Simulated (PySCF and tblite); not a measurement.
Values are calculated unless marked as measured or tabulated.
C₅H₈, numbered as in [CH:1]#[C:2][CH2:3][CH2:4][CH3:5].

Free energies: B3LYP-D3(BJ)/def2-TZVP (IEF-PCM, chloroform) on PBE0-D3(BJ)/def2-SVP structures plus GFN2-xTB thermal terms, symmetry and mirror images included. Conformers within 3 kcal/mol (GFN2-xTB free energy) were kept, 8 at most. GIAO shieldings: WP04/pcSseg-1 (IEF-PCM, chloroform). Shifts are against TMS (¹H), TMS (¹³C) at the same level. Codes: tblite and PySCF.

Problem. What shifts does this protocol give at 298.15 K under fast conformational exchange?

Solution. ¹H: 2.15 (H3, 2H), 1.89 (H1, 1H), 1.38 (H4, 2H), 1.02 (H5, 3H) ppm. ¹³C: 82.1 (C2), 67.9 (C1), 28.0 (C4), 24.0 (C3), 16.9 (C5) ppm.

Problem. How do the conformers differ?

Solution. Torsions listed: C2–C3–C4–C5. Of a mirror pair one member is shown.
```
conformer  shape  weight %
        1    63°      63.2
        2   180°      36.8
```

```json
{"signal": "H1", "1": "1.89", "2": "1.87", "average": "1.89"}
{"signal": "H3", "1": "2.21", "2": "2.04", "average": "2.15"}
{"signal": "H4", "1": "1.35", "2": "1.42", "average": "1.38"}
{"signal": "H5", "1": "1.07", "2": "0.94", "average": "1.02"}
{"signal": "C1", "1": "68.4", "2": "67.2", "average": "67.9"}
{"signal": "C2", "1": "82.0", "2": "82.2", "average": "82.1"}
{"signal": "C3", "1": "23.8", "2": "24.2", "average": "24.0"}
{"signal": "C4", "1": "27.4", "2": "29.1", "average": "28.0"}
{"signal": "C5", "1": "16.4", "2": "17.8", "average": "16.9"}
```

Shifts are unscaled: against experiment ¹³C can be off by 15 ppm or more and ¹H by 0.8 ppm.

Time and hardware: the calculation behind this (13 atoms in its input) took 72 s (wall time) on one thread of Arm Neoverse V1. The host was shared with other jobs, which can slow a run.
